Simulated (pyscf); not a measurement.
5 gas-phase steps of one pattern: four-centre exchange on the singlet surface, C–H + Cl–Zn or C–H + F–Zn broken and C–Zn + Cl–H or C–Zn + F–H formed. Structures and frequencies: ωB97X-D3(BJ)/def2-SVP in PySCF. Electronic energies in kcal/mol, from the separated reactants; ΔE‡ at ωB97M-D3(BJ)/def2-TZVP, beside the barrier at B3LYP-D3(BJ)/def2-TZVP on the same structures. Rows were drawn at random from the steps of this pattern with a verified saddle, stable references and no exit in the data more than 5 kcal/mol lower. Row 4's saddle lies far above those of the other chlorides, so a lower path probably exists: take its barrier as an upper bound for that step, though both functionals are compared on the same structure.

| row | step | ΔE‡(B3LYP-D3(BJ)) | ΔE‡ |
|---|---|---|---|
| 1 | CH₄ + F–Zn–Cl → H₃C–Zn–Cl + HF | 31.9 | ? |
| 2 | CH₄ + H₃C–Zn–F → H₃C–Zn–CH₃ + HF | 36.7 | 35.3 |
| 3 | CH₄ + Cl–Zn–Cl -> H₃C–Zn–Cl + HCl | 46.0 | 46.3 |
| 4 | CH₄ + H₃C–Zn–Cl → H₃C–Zn–CH₃ + HCl | 75.0 | 74.9 |
| 5 | H₃C–CH₃ + Cl–ZnH → H₃C–CH₂–ZnH + HCl | 50.0 | 50.8 |

### Question
Fit ΔE‡ = a + b·ΔE‡(B3LYP-D3(BJ)) to the other rows and predict row 1.

### Answer
Over the 4 complete rows the means are +51.9 (ΔE‡(B3LYP-D3(BJ))) and 51.8 (ΔE‡); least squares gives b = 1.02 and a = -1.1 kcal/mol, with residuals of 0.8 kcal/mol (root mean square; largest 1.0, row 2). For row 1: -1.1 + 1.02 × (+31.9) = 31.4 kcal/mol, an extrapolation. The computed barrier is 30.8 kcal/mol, 0.6 under the line. The line follows these rows closely. Each barrier is that of the saddle found. Elements up to Kr have no core potential and no relativistic terms here.
